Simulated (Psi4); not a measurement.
# SF (Monosulfur monofluoride): UMP2/pcseg-2 (density fitting, density fitting for correlation), part 2 of 2

Psi4 1.11. The steps go on from the part before.

## Step 3: The quartet at the same level

Contents of calc.dat:

```
memory 1600 MB

molecule mol {
  0 4
  F      0.000000     0.000000     0.000000
  S      0.000000     0.000000     1.626530
  symmetry c1
}

set globals {
  reference    uhf
  scf_type     df
  freeze_core  true
  mp2_type     df
  geom_maxiter 60
}

optimize("mp2/pcseg-2")
```

Started as:

```
$ psi4 calc.dat calc.out -n 1
```

calc.out:

```text
Psi4 1.11 release

gradient() will perform analytic gradient computation.
    For method 'MP2', SCF Algorithm Type (re)set to DISK_DF.

   => Loading Basis Set <=

    Name: PCSEG-2
    Role: ORBITAL
    Keyword: BASIS

         ---------------------------------------------------------
                                   SCF
                              UHF Reference
                        1 Threads,   1525 MiB Core
         ---------------------------------------------------------

  ==> Geometry <==

    Molecular point group: c1
    Full point group: C_inf_v

    Geometry (in Angstrom), charge = 0, multiplicity = 4:

       Center              X                  Y                   Z               Mass
    ------------   -----------------  -----------------  -----------------  -----------------
         F            0.000000000000     0.000000000000    -1.020267784509    18.998403162730
         S            0.000000000000     0.000000000000     0.606262215491    31.972071174400

  Running in c1 symmetry.

  Rotational constants: A = ************  B =      0.53469  C =      0.53469 [cm^-1]
  Rotational constants: A = ************  B =  16029.64292  C =  16029.64292 [MHz]
  Nuclear repulsion =   46.849131793744959

  Charge       = 0
  Multiplicity = 4
  Electrons    = 25
  Nalpha       = 14
  Nbeta        = 11

  ==> Algorithm <==

  SCF Algorithm Type is DISK_DF.
  DIIS enabled.
  MOM disabled.
  Fractional occupation disabled.
  Guess Type is SAD.
  Energy threshold   = 1.00e-10
  Density threshold  = 1.00e-10
  Integral threshold = 1.00e-12

  ==> Primary Basis <==

  Basis Set: PCSEG-2
    Blend: PCSEG-2
    Number of shells: 22
    Number of basis functions: 64
    Number of Cartesian functions: 74
    Spherical Harmonics?: true
    Max angular momentum: 3

   => Loading Basis Set <=

    Name: (PCSEG-2 AUX)
    Role: JKFIT
    Keyword: DF_BASIS_SCF

  ==> Integral Setup <==

  ==> DiskDFJK: Density-Fitted J/K Matrices <==

    J tasked:                  Yes
    K tasked:                  Yes
    wK tasked:                  No
    Integrals threads:           1
    Memory [MiB]:             1144
    Algorithm:                Core
    Integral Cache:           SAVE
    Schwarz Cutoff:          1E-12
    Fitting Condition:       1E-10

   => Auxiliary Basis Set <=

  Basis Set: (PCSEG-2 AUX)
    Blend: DEF2-UNIVERSAL-JKFIT
    Number of shells: 63
    Number of basis functions: 205
    Number of Cartesian functions: 248
    Spherical Harmonics?: true
    Max angular momentum: 4

  Minimum eigenvalue in the overlap matrix is 1.3168097287E-02.
  Reciprocal condition number of the overlap matrix is 3.5214892218E-03.
    Using symmetric orthogonalization.

  ==> Pre-Iterations <==

  SCF Guess: Superposition of Atomic Densities via on-the-fly atomic UHF (no occupation information).

   -------------------------
    Irrep   Nso     Nmo
   -------------------------
     A         64      64
   -------------------------
    Total      64      64
   -------------------------

  ==> Iterations <==

                           Total Energy        Delta E     RMS |[F,P]|

   @DF-UHF iter SAD:  -496.36381046393268   -4.96364e+02   0.00000e+00
   @DF-UHF iter   1:  -496.83500410718847   -4.71194e-01   4.72672e-03 ADIIS/DIIS
   @DF-UHF iter   2:  -496.86360990430830   -2.86058e-02   3.11569e-03 ADIIS/DIIS
   @DF-UHF iter   3:  -496.87643324517035   -1.28233e-02   7.09125e-04 ADIIS/DIIS
   @DF-UHF iter   4:  -496.87791322750076   -1.47998e-03   1.92545e-04 ADIIS/DIIS
   @DF-UHF iter   5:  -496.87810974728762   -1.96520e-04   8.15946e-05 DIIS
   @DF-UHF iter   6:  -496.87816281512448   -5.30678e-05   3.81755e-05 DIIS
   @DF-UHF iter   7:  -496.87817700278424   -1.41877e-05   1.40797e-05 DIIS
   @DF-UHF iter   8:  -496.87817881612807   -1.81334e-06   2.67339e-06 DIIS
   @DF-UHF iter   9:  -496.87817885891809   -4.27900e-08   6.03480e-07 DIIS
   @DF-UHF iter  10:  -496.87817886096911   -2.05102e-09   2.08181e-07 DIIS
   @DF-UHF iter  11:  -496.87817886123355   -2.64436e-10   8.41320e-08 DIIS
   @DF-UHF iter  12:  -496.87817886128215   -4.86011e-11   2.11304e-08 DIIS
   @DF-UHF iter  13:  -496.87817886128494   -2.78533e-12   3.47698e-09 DIIS
   @DF-UHF iter  14:  -496.87817886128505   -1.13687e-13   9.85207e-10 DIIS
   @DF-UHF iter  15:  -496.87817886128505    0.00000e+00   3.39299e-10 DIIS
   @DF-UHF iter  16:  -496.87817886128505    0.00000e+00   1.15208e-10 DIIS
   @DF-UHF iter  17:  -496.87817886128494    1.13687e-13   3.11237e-11 DIIS
  Energy and wave function converged.

  ==> Post-Iterations <==

   @Spin Contamination Metric:   9.514627270E-03
   @S^2 Expected:                3.750000000E+00
   @S^2 Observed:                3.759514627E+00
   @S   Expected:                1.500000000E+00
   @S   Observed:                1.500000000E+00

    Orbital Energies [Eh]
    ---------------------

    Alpha Occupied:

       1A    -92.043931     2A    -26.286802     3A     -9.074924
       4A     -6.766038     5A     -6.766038     6A     -6.758618
       7A     -1.636542     8A     -1.057194     9A     -0.747514
      10A     -0.707771    11A     -0.707771    12A     -0.500594
      13A     -0.500594    14A     -0.302627

    Alpha Virtual:

      15A      0.316583    16A      0.316583    17A      0.351710
      18A      0.507621    19A      0.570838    20A      0.570838
      21A      0.604028    22A      0.621905    23A      0.621905
[... 13 lines of this table left out ...]
      63A      8.648198    64A     24.657642

    Beta Occupied:

[... 24 lines left out ...]
    Nuclear Repulsion Energy =             46.8491317937449594
[... 28 lines left out ...]
 Dipole Z            :         -0.3542227            0.9784726            0.6242499
[... 103 lines left out ...]
  PCG_CONVERGENCE               => (empty)
[... 74 lines left out ...]
	DF-SCS-MP2 Total Energy (a.u.)     :  -497.23677085349044
[... 81 lines left out ...]
	   Step    Total Energy     Delta E     Max Force     RMS Force      Max Disp      RMS Disp   ~
[... 100 lines left out ...]
   @DF-UHF iter   3:  -496.88967344560854   -1.95704e-04   1.08745e-04 ADIIS/DIIS
[... 5 lines left out ...]
   @DF-UHF iter   9:  -496.88978251017647   -2.41300e-09   1.53252e-07 DIIS
[... 5 lines left out ...]
   @DF-UHF iter  15:  -496.88978251035451    1.13687e-13   1.01384e-10 DIIS
[... 8 lines left out ...]
   @S   Expected:                1.500000000E+00
[... 15 lines left out ...]
    Two-Electron Energy =                 235.8914104795885578
[... 78 lines left out ...]
  E_CONVERGENCE                 => 1e-08           !
[... 75 lines left out ...]
  R_CONVERGENCE                 => (empty)
[... 52 lines left out ...]
	DF-SCS(N)-MP2 Total Energy (a.u.)  :  -497.07378909638646
[... 144 lines left out ...]
                           Total Energy        Delta E     RMS |[F,P]|
[... 6 lines left out ...]
   @DF-UHF iter   5:  -496.89571349986454   -3.71358e-05   3.13400e-05 DIIS
[... 5 lines left out ...]
   @DF-UHF iter  11:  -496.89573033883363   -2.76827e-11   2.16278e-08 DIIS
[... 5 lines left out ...]
  Energy and wave function converged.
[... 9 lines left out ...]
    Final Occupation by Irrep:
[... 37 lines left out ...]
 Dipole X            :         -0.0000000            0.0000000           -0.0000000
[... 72 lines left out ...]
  MAX_MOGRAD_CONVERGENCE        => (empty)
[... 73 lines left out ...]
	For this residual convergence, default PCG convergence is:     1.00e-07
[... 108 lines left out ...]
	                                 ==> Convergence Check <==
[... 74 lines left out ...]
   @DF-UHF iter   1:  -496.89658698312013   -3.27951e-03   7.83699e-05 DIIS
[... 5 lines left out ...]
   @DF-UHF iter   7:  -496.89662548535603   -1.51386e-07   6.31722e-07 DIIS
[... 5 lines left out ...]
   @DF-UHF iter  13:  -496.89662548950122   -5.68434e-14   5.01050e-10 DIIS
[... 8 lines left out ...]
   @S^2 Observed:                3.764599547E+00
[... 15 lines left out ...]
    One-Electron Energy =                -771.9092850404651927
[... 69 lines left out ...]
  DIE_IF_NOT_CONVERGED          => (empty)
[... 84 lines left out ...]
  RMS_MOGRAD_CONVERGENCE        => (empty)
[... 52 lines left out ...]
	DF-SOS-MP2 Total Energy (a.u.)     :  -497.24548277558034
[... 82 lines left out ...]
	  Convergence Criteria     1.00e-06 *    3.00e-04 *             o    1.20e-03 *             o
[... 68 lines left out ...]
   @DF-UHF iter   4:  -496.89678014025861   -2.13269e-07   3.32366e-06 DIIS
[... 5 lines left out ...]
   @DF-UHF iter  10:  -496.89678033725966   -1.13687e-12   3.49592e-09 DIIS
[... 8 lines left out ...]
   @S^2 Expected:                3.750000000E+00
[... 15 lines left out ...]
    Nuclear Repulsion Energy =             41.5019381678501205
[... 28 lines left out ...]
 Dipole Z            :          0.0665006            1.1045410            1.1710415
[... 103 lines left out ...]
  PCG_CONVERGENCE               => (empty)
[... 74 lines left out ...]
	DF-SCS-MP2 Total Energy (a.u.)     :  -497.25316137181403
[... 81 lines left out ...]
	   Step    Total Energy     Delta E     Max Force     RMS Force      Max Disp      RMS Disp
[... 69 lines left out ...]
   @DF-UHF iter   3:  -496.89680874313973   -9.02344e-09   9.57510e-07 DIIS
[... 5 lines left out ...]
   @DF-UHF iter   9:  -496.89680875797046   -4.54747e-13   2.08979e-09 DIIS
[... 8 lines left out ...]
   @S^2 Expected:                3.750000000E+00
[... 49 lines left out ...]
    Nuclear Repulsion Energy =             41.4834477244179567
[... 28 lines left out ...]
 Dipole Z            :          0.0674039            1.1050333            1.1724371
[... 103 lines left out ...]
  PCG_CONVERGENCE               => (empty)
[... 21 lines left out ...]
  RESTRICTED_UOCC               => (empty)
  RMS_MOGRAD_CONVERGENCE        => (empty)
  R_CONVERGENCE                 => (empty)
  SCF_TYPE                      => DISK_DF         !
  SCREENING                     => (empty)
  SCS_TYPE                      => (empty)
  SOCC                          => (empty)
  SOS_TYPE                      => (empty)
  TRIPLES_IABC_TYPE             => (empty)
  WFN                           => (empty)
  WFN_TYPE                      => DF-OMP2         !
  WRITER_FILE_LABEL             => (empty)
  ZORA_BASIS_TOLERANCE          => (empty)
  ZORA_NR_DEBUG                 => (empty)
  ZORA_PRUNING_SCHEME           => (empty)
  ZORA_RADIAL_POINTS            => (empty)
  ZORA_SPHERICAL_POINTS         => (empty)

	Warning: cc_lambda option is changed to TRUE
	For this residual convergence, default PCG convergence is:     1.00e-07
	For this energy convergence, default residual convergence is:     3.16e-07

 ==============================================================================
 ==============================================================================
 ==============================================================================

                       DF-MP2

 ==============================================================================
 ==============================================================================
 ==============================================================================

	MO spaces...

	 FC   AOCC   BOCC  AVIR   BVIR   FV
	------------------------------------------
	  6     8     5    50     53     0
	Reading DF integrals from disk ...
	Number of basis functions in the DF-HF basis: 205
	Number of basis functions in the DF-CC basis: 199

	Minimum required memory for amplitudes:      3.66 MB

	Computing DF-MP2 energy using SCF MOs (Canonical DF-MP2)...
	=======================================================================
	Nuclear Repulsion Energy (a.u.)    :    41.48344772441796
	DF-HF Energy (a.u.)                :  -496.89680875797029
	REF Energy (a.u.)                  :  -496.89680875797029
	Alpha-Alpha Contribution (a.u.)    :    -0.05967921498633
	Alpha-Beta Contribution (a.u.)     :    -0.26825835327587
	Beta-Beta Contribution (a.u.)      :    -0.04366653659139
	Scaled_SS Correlation Energy (a.u.):    -0.03444858385924
	Scaled_OS Correlation Energy (a.u.):    -0.32191002393105
	DF-SCS-MP2 Total Energy (a.u.)     :  -497.25316736576059
	DF-SOS-MP2 Total Energy (a.u.)     :  -497.24554461722892
	DF-SCS(N)-MP2 Total Energy (a.u.)  :  -497.07869728074706
	DF-MP2 Correlation Energy (a.u.)   :    -0.37160410485358
	DF-MP2 Total Energy (a.u.)         :  -497.26841286282388
	=======================================================================

	Computing unrelaxed response density matrices...

	Forming independent-pairs...
	Number of alpha independent-pairs:700
	Number of beta independent-pairs :583
	Computing the generalized Fock matrix (GFM)...
	Computing the orbital gradient...
	Forming effective orbital gradient...
	Solving orbital Z-vector equations...

	            PCG Solver
	   ------------------------------
	Iter     RMS Z Vector        RMS Residual
	----    ---------------    ---------------
	  1         1.74e-03         2.64e-03
	  2         1.79e-03         9.34e-04
	  3         1.04e-03         4.34e-04
[... 7 lines of this table left out ...]
	 11         2.91e-08         2.89e-08

	Computing the relaxed PDMs and GFM...

	total time  =          1 seconds =       0.02 minutes

	Forming Gamma^tilde...
	Backtransforming OPDM, TPDM, and GFM to the AO basis...

	total time  =          0 seconds =       0.00 minutes
    Molecular point group: c1
    Full point group: C_inf_v

    Geometry (in Bohr), charge = 0, multiplicity = 4:

       Center              X                  Y                   Z
    ------------   -----------------  -----------------  -----------------
         F            0.000000000000     0.000000000000    -2.177407648890
         S            0.000000000000     0.000000000000     1.293856382890

  -Total gradient:
     Atom            X                  Y                   Z
    ------   -----------------  -----------------  -----------------
       1        0.000000000000    -0.000000000000     0.000062444434
       2       -0.000000000000     0.000000000000    -0.000062444434

    			-----------------------------------------

    			 OPTKING 3.0: for geometry optimizations

    			        with contributions from

    			-----------------------------------------

	                            ===> Fragment 1 <==

	 Z (Atomic Numbers)          Masses                          Geom
	       9.000000            18.998403          0.00000000  0.00000000 -2.17740765
	      16.000000            31.972071          0.00000000  0.00000000  1.29385638

	 - Coordinate -           - BOHR/RAD -       - ANG/DEG -
	 R(1,2)           =         3.471264           1.836914

	        --- Internal Coordinate Step in ANG or DEG, aJ/ANG or AJ/DEG ---
	-------------------------------------------------------------------------------
	           Coordinate      Previous         Force          Change          New
	           ----------      --------        ------          ------        ------
	               R(1,2)       1.83691        0.00051        0.00017       1.83709
	-------------------------------------------------------------------------------

	                                 ==> Convergence Check <==

	Measures of convergence in internal coordinates in au.

	Criteria marked as inactive (o), active & met (*), and active & unmet ( ).

	----------------------------------------------------------------------------------------------
	   Step    Total Energy     Delta E     Max Force     RMS Force      Max Disp      RMS Disp
	----------------------------------------------------------------------------------------------
	  Convergence Criteria     1.00e-06 *    3.00e-04 *             o    1.20e-03 *             o
	----------------------------------------------------------------------------------------------
	     6    -497.26841286   -3.06e-07 *    6.24e-05 *    6.24e-05 o    3.24e-04 *    3.24e-04 o  ~
	----------------------------------------------------------------------------------------------

Next Geometry in Ang
	Fragment 1 (Ang)

	    F   0.0000000000   0.0000000000  -1.1523203184
	    S   0.0000000000   0.0000000000   0.6847651239

    Final optimized geometry and variables:
    Molecular point group: c1
    Full point group: C_inf_v

    Geometry (in Angstrom), charge = 0, multiplicity = 4:

    F            0.000000000000     0.000000000000    -1.152234506131
    S            0.000000000000     0.000000000000     0.684679311705

    Psi4 run time: 0:00:14.75

[set-up sections that repeat, and orbital energies of the middle runs, are left out above]
```

On the terminal:

```text
Optimizer: Optimization complete!
```

It took 16 s on 1 thread of Intel Xeon Platinum 8488C (Sapphire Rapids), shared host; peak memory 0.66 GiB.

Steps, from the record of the run:

```tsv
step	energy from the first frame kept (eV)	largest force (eV/Å)
0	0.0000	4.4184
1	-0.3077	2.1653
2	-0.4222	0.4707
3	-0.4283	0.0914
4	-0.4286	0.0172
5	-0.4286	0.0032
```

After the run. Bond lengths: F1–S2 1.837 Å.

## Step 4: Results

What follows sums up all 2 parts.

Level: UMP2/pcseg-2 (density fitting, density fitting for correlation), 6 core orbitals frozen.

| quantity | value |
| --- | --- |
| doublet: total energy at the end | -497.34284 Eh |
| doublet: HOMO energy (Hartree–Fock orbitals) (highest over α and β) | -10.56 eV |
| doublet: LUMO energy (Hartree–Fock orbitals) (lowest over α and β) | 0.06 eV |
| doublet: correlation energy (6 core orbitals frozen) | -380.0 mEh |
| doublet: bond length | 1.603 Å |
| doublet: ⟨S²⟩ of the reference determinant | 0.764 |
| quartet: total energy at the end | -497.26841 Eh |
| quartet: HOMO energy (Hartree–Fock orbitals) (highest over α and β) | -10.31 eV |
| quartet: LUMO energy (Hartree–Fock orbitals) (lowest over α and β) | -0.32 eV |
| quartet: correlation energy (6 core orbitals frozen) | -371.6 mEh |
| quartet: bond length | 1.837 Å |
| quartet: ⟨S²⟩ of the reference determinant | 3.765 |
| adiabatic energy of the quartet above the doublet (no zero-point term) | 2.025 eV |

The adiabatic energy of the quartet above the doublet (no zero-point term) is 2.03 eV (47 kcal/mol). The optimisation (doublet) took 4 steps and changed the energy by -0.009 eV. The optimisation (quartet) took 6 steps and changed the energy by -0.429 eV.
